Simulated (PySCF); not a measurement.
PySCF input (CCSD(T)/cc-pVDZ):

```python
from pyscf import gto, scf, mp, cc as ccmod

mol = gto.M(
    atom='''
    C    -0.18331015    0.82218101   -0.00200557
    C     0.95939345    1.42913572   -0.00491648
    Cl   -0.32505073   -0.94519596    0.00290529
    H    -1.15024766    1.30588412   -0.00222400
    H     2.01961031    1.25454689   -0.00563361
    ''',
    basis='cc-pvdz',
    charge=0,
    spin=1,
    verbose=4,
)

mf = scf.UHF(mol)
mf.conv_tol = 1e-10
mf.max_cycle = 100
mf.kernel()
mo, _, stable, _ = mf.stability(return_status=True)
if not stable:
    mf.kernel(mf.make_rdm1(mo, mf.mo_occ))
mp2 = mp.MP2(mf, frozen=7).run()
cc = ccmod.CCSD(mf, frozen=7)
cc.max_cycle = 100
cc.kernel()
et = cc.ccsd_t()
print(f'E(CCSD(T)) = {cc.e_tot + et:.9f}')
```

End of the output:

```
Extra cycle  E= -536.317755960716  delta_E= -7.73e-12  |g|= 1.51e-06  |ddm|= 4.39e-06
converged SCF energy = -536.317755960716  <S^2> = 0.95047005  2S+1 = 2.1913193
uhf_internal: lowest eigs of H = [0.1708424  0.27878247 0.44179481]
<class 'pyscf.scf.uhf.UHF'> wavefunction is stable in the internal stability analysis

******** <class 'pyscf.mp.ump2.UMP2'> ********
nocc = (np.int64(9), np.int64(8)), nmo = (49, 49)
frozen orbitals 7
E(UMP2) = -536.676143244882  E_corr = -0.358387284166069
E(SCS-UMP2) = -536.666863789842  E_corr = -0.349107829125961
E_corr(same-spin) = -0.0934118213922951
E_corr(oppo-spin) = -0.264975462773774

******** <class 'pyscf.cc.uccsd.UCCSD'> ********
CC2 = 0
CCSD nocc = (np.int64(9), np.int64(8)), nmo = (49, 49)
frozen orbitals 7
max_cycle = 100
direct = 0
conv_tol = 1e-07
conv_tol_normt = 1e-06
diis_space = 6
diis_start_cycle = 0
diis_start_energy_diff = 1e+09
Init t2, MP2 energy = -0.358387285526472
Init E_corr(UCCSD) = -0.358387285528813
cycle = 1  E_corr(UCCSD) = -0.381757678166988  dE = -0.0233703926  norm(t1,t2) = 0.0862
cycle = 2  E_corr(UCCSD) = -0.39210862529148  dE = -0.0103509471  norm(t1,t2) = 0.0414093
cycle = 3  E_corr(UCCSD) = -0.39800099845795  dE = -0.00589237317  norm(t1,t2) = 0.0306928
cycle = 4  E_corr(UCCSD) = -0.401741455537572  dE = -0.00374045708  norm(t1,t2) = 0.0168177
cycle = 5  E_corr(UCCSD) = -0.401410433804081  dE = 0.000331021733  norm(t1,t2) = 0.00775513
cycle = 6  E_corr(UCCSD) = -0.401525771269124  dE = -0.000115337465  norm(t1,t2) = 0.00237644
cycle = 7  E_corr(UCCSD) = -0.401648456571578  dE = -0.000122685302  norm(t1,t2) = 0.00108458
cycle = 8  E_corr(UCCSD) = -0.401636864136515  dE = 1.15924351e-05  norm(t1,t2) = 0.000449373
cycle = 9  E_corr(UCCSD) = -0.401640498412943  dE = -3.63427643e-06  norm(t1,t2) = 0.00025408
cycle = 10  E_corr(UCCSD) = -0.401640111662106  dE = 3.86750837e-07  norm(t1,t2) = 9.42746e-05
cycle = 11  E_corr(UCCSD) = -0.401641084406733  dE = -9.72744627e-07  norm(t1,t2) = 4.09528e-05
cycle = 12  E_corr(UCCSD) = -0.401640015335576  dE = 1.06907116e-06  norm(t1,t2) = 1.99198e-05
cycle = 13  E_corr(UCCSD) = -0.40163903746351  dE = 9.77872066e-07  norm(t1,t2) = 8.5324e-06
cycle = 14  E_corr(UCCSD) = -0.401638611490959  dE = 4.25972551e-07  norm(t1,t2) = 4.09529e-06
cycle = 15  E_corr(UCCSD) = -0.401638490776875  dE = 1.20714083e-07  norm(t1,t2) = 1.97339e-06
cycle = 16  E_corr(UCCSD) = -0.401638542822916  dE = -5.20460406e-08  norm(t1,t2) = 7.73264e-07
UCCSD converged
E(UCCSD) = -536.7193945035392  E_corr = -0.4016385428229158
UCCSD(T) correction = -0.0129959520610059
E(CCSD(T)) = -536.732390456
```

It need not be the lowest isomer of its formula.

The determinant is spin-contaminated: <S^2> is 0.95 against 0.75 for a pure state.
